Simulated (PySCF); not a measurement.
Atom-mapped SMILES (the numbers label the heavy atoms): `[N:1]#[C:2][CH:3]1[CH2:4][CH2:5]1`; H(Xn) means a hydrogen on atom n. Ha(C4), Ha(C5) are cis to C2 on the ring; Hb(C4), Hb(C5) are trans to C2 on the ring.

GIAO shifts from PySCF 2.14 on PBE0-D3(BJ)/def2-SVP geometries (one conformer, non-relativistic, equivalent nuclei averaged), against TMS at the same level and in the same medium; PCM means IEF-PCM chloroform.

Measured (solution, not stated per compound (mostly CDCl3 or CCl4); Pretsch, Buehlmann, Badertscher, Structure Determination of Organic Compounds, 4th ed. (2009)): C3 -4.5, C4/C5 6.2, H(C3) 1.29 ppm.

Question: Which unscaled values do PBE/pcSseg-2, gas; PBE0/pcSseg-1, PCM; WP04/pcSseg-1, PCM; wB97X-D/pcSseg-1, PCM give, and how close are they?

Answer: 
| atoms | measured | PBE/pcSseg-2, gas | PBE0/pcSseg-1, PCM | WP04/pcSseg-1, PCM | wB97X-D/pcSseg-1, PCM |
| --- | --- | --- | --- | --- | --- |
| C3 | -4.5 | -0.7 | -1.9 | 0.8 | -2.1 |
| C4/C5 | 6.2 | 10.3 | 10.1 | 12.3 | 10.3 |
| H(C3) | 1.29 | 1.18 | 1.26 | 1.32 | 1.21 |

Mean absolute error for ¹³C: PBE/pcSseg-2, gas 4.0, PBE0/pcSseg-1, PCM 3.2, WP04/pcSseg-1, PCM 5.7, wB97X-D/pcSseg-1, PCM 3.2 ppm.

Mean absolute error for ¹H: PBE/pcSseg-2, gas 0.11, PBE0/pcSseg-1, PCM 0.03, WP04/pcSseg-1, PCM 0.03, wB97X-D/pcSseg-1, PCM 0.08 ppm.

Wall time of the runs with 10 atoms in the input: WP04/pcSseg-1 NMR shielding, 6.3 s on one thread (processor not recorded); PBE0/pcSseg-1 NMR shielding, 7.3 s on one thread (processor not recorded); PBE/pcSseg-2 NMR shielding, 24 s on one thread of AMD EPYC 9R45. This isn't a like-for-like benchmark. Some hosts were shared with other jobs.
